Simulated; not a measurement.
Born–Oppenheimer molecular dynamics of BH₂O₂ (5 atoms, charge 1, multiplicity 1). It goes on from the last frame of an earlier run, with new velocities.

Theory: RKS PBE/def2-SVP.

```yaml
ensemble: NVT, Nosé–Hoover chain
time_step: 0.5 fs
steps_asked: 400
set_temperature: 400 K
thermostat: time constant 300 fs, chain length 1
seed: 229790
```

Frames 0.5 fs apart, positions in Å, forces in eV/Å.

Velocities at 150.0 fs (Å/ps):

```
O -0.35 1.81 0.88
B 4.98 -1.71 2.98
O -1.31 1.03 -1.26
H -5.46 -21.82 -7.58
H -21.75 -4.85 -18.42
```

```xyz
5
Properties=species:S:1:pos:R:3:forces:R:3 time_fs=150.0 energy_less_start_eV=0.063 T=260
O -0.838 0.124 -0.888 3.10 0.22 3.45
B -0.164 0.112 0.205 -1.66 -0.40 -2.78
O 0.592 0.061 1.200 0.63 -0.06 0.92
H -1.544 0.095 -1.496 -1.88 -0.02 -1.44
H 1.117 -0.612 1.694 -0.18 0.26 -0.15
5
Properties=species:S:1:pos:R:3:forces:R:3 time_fs=150.5 energy_less_start_eV=0.052 T=287
O -0.837 0.125 -0.888 2.76 0.23 3.18
B -0.162 0.111 0.207 -1.90 -0.37 -3.08
O 0.592 0.061 1.199 0.58 0.16 0.92
H -1.548 0.084 -1.502 -1.48 -0.03 -1.09
H 1.106 -0.614 1.685 0.03 0.01 0.07
5
Properties=species:S:1:pos:R:3:forces:R:3 time_fs=151.0 energy_less_start_eV=0.038 T=320
O -0.837 0.126 -0.887 2.17 0.21 2.66
B -0.160 0.110 0.207 -2.05 -0.35 -3.26
O 0.591 0.062 1.199 0.50 0.41 0.88
H -1.557 0.073 -1.510 -0.88 -0.02 -0.56
H 1.095 -0.616 1.675 0.25 -0.26 0.28
5
Properties=species:S:1:pos:R:3:forces:R:3 time_fs=151.5 energy_less_start_eV=0.033 T=335
O -0.836 0.127 -0.885 1.47 0.17 2.01
B -0.158 0.109 0.207 -2.12 -0.33 -3.31
O 0.591 0.062 1.198 0.40 0.64 0.81
H -1.568 0.062 -1.520 -0.21 0.03 0.02
H 1.084 -0.618 1.667 0.45 -0.51 0.46
5
Properties=species:S:1:pos:R:3:forces:R:3 time_fs=152.0 energy_less_start_eV=0.037 T=323
O -0.835 0.128 -0.883 0.78 0.11 1.34
B -0.157 0.108 0.206 -2.10 -0.32 -3.24
O 0.590 0.063 1.198 0.32 0.82 0.74
H -1.579 0.051 -1.529 0.42 0.08 0.56
H 1.075 -0.622 1.659 0.58 -0.70 0.60
5
Properties=species:S:1:pos:R:3:forces:R:3 time_fs=152.5 energy_less_start_eV=0.048 T=296
O -0.834 0.129 -0.881 0.15 0.05 0.71
B -0.157 0.107 0.204 -1.99 -0.31 -3.06
O 0.590 0.064 1.198 0.26 0.90 0.69
H -1.589 0.041 -1.537 0.93 0.15 1.00
H 1.067 -0.628 1.653 0.64 -0.79 0.65
5
Properties=species:S:1:pos:R:3:forces:R:3 time_fs=153.0 energy_less_start_eV=0.058 T=273
O -0.833 0.130 -0.879 -0.37 -0.01 0.15
B -0.157 0.106 0.202 -1.81 -0.32 -2.77
O 0.590 0.065 1.198 0.25 0.88 0.67
H -1.597 0.030 -1.543 1.31 0.21 1.32
H 1.061 -0.635 1.649 0.61 -0.76 0.63
5
Properties=species:S:1:pos:R:3:forces:R:3 time_fs=153.5 energy_less_start_eV=0.060 T=269
O -0.832 0.131 -0.877 -0.78 -0.05 -0.32
B -0.157 0.104 0.199 -1.55 -0.33 -2.38
O 0.589 0.066 1.198 0.29 0.74 0.67
H -1.602 0.020 -1.545 1.54 0.26 1.51
H 1.056 -0.645 1.646 0.50 -0.62 0.52
5
Properties=species:S:1:pos:R:3:forces:R:3 time_fs=154.0 energy_less_start_eV=0.051 T=290
O -0.831 0.132 -0.875 -1.07 -0.08 -0.71
B -0.158 0.103 0.195 -1.24 -0.34 -1.91
O 0.589 0.067 1.199 0.34 0.52 0.68
H -1.603 0.011 -1.544 1.63 0.29 1.58
H 1.052 -0.656 1.644 0.34 -0.39 0.36
5
Properties=species:S:1:pos:R:3:forces:R:3 time_fs=154.5 energy_less_start_eV=0.034 T=334
O -0.830 0.133 -0.872 -1.25 -0.09 -1.00
B -0.159 0.102 0.191 -0.88 -0.36 -1.38
O 0.589 0.068 1.199 0.40 0.24 0.69
H -1.600 0.002 -1.539 1.58 0.31 1.52
H 1.049 -0.667 1.643 0.15 -0.10 0.17
5
Properties=species:S:1:pos:R:3:forces:R:3 time_fs=155.0 energy_less_start_eV=0.012 T=391
O -0.829 0.134 -0.871 -1.29 -0.08 -1.18
B -0.160 0.100 0.187 -0.48 -0.37 -0.80
O 0.589 0.070 1.200 0.43 -0.04 0.66
H -1.593 -0.006 -1.531 1.39 0.30 1.33
H 1.046 -0.679 1.643 -0.04 0.19 -0.02
5
Properties=species:S:1:pos:R:3:forces:R:3 time_fs=155.5 energy_less_start_eV=-0.009 T=444
O -0.829 0.135 -0.869 -1.20 -0.03 -1.23
B -0.161 0.098 0.183 -0.06 -0.39 -0.20
O 0.589 0.071 1.200 0.43 -0.30 0.60
H -1.583 -0.013 -1.519 1.04 0.25 1.01
H 1.044 -0.691 1.643 -0.21 0.46 -0.18
```

Of the whole run (200 fs, mean temperature of the second half 321 K): The conserved energy stayed within 0.38 meV per atom of its start (net change 0.23 meV per atom), so the integration is sound. The mean temperature of the second half is 20 % below the set value. A run of 0.2 ps of so small a system gives no equilibrium averages. Limits of this set-up: the dipole of an ion depends on the origin.

Time of the run: 4.6 min on 1 thread of Arm Neoverse V1, on a shared host, peak memory 0.09 GiB.
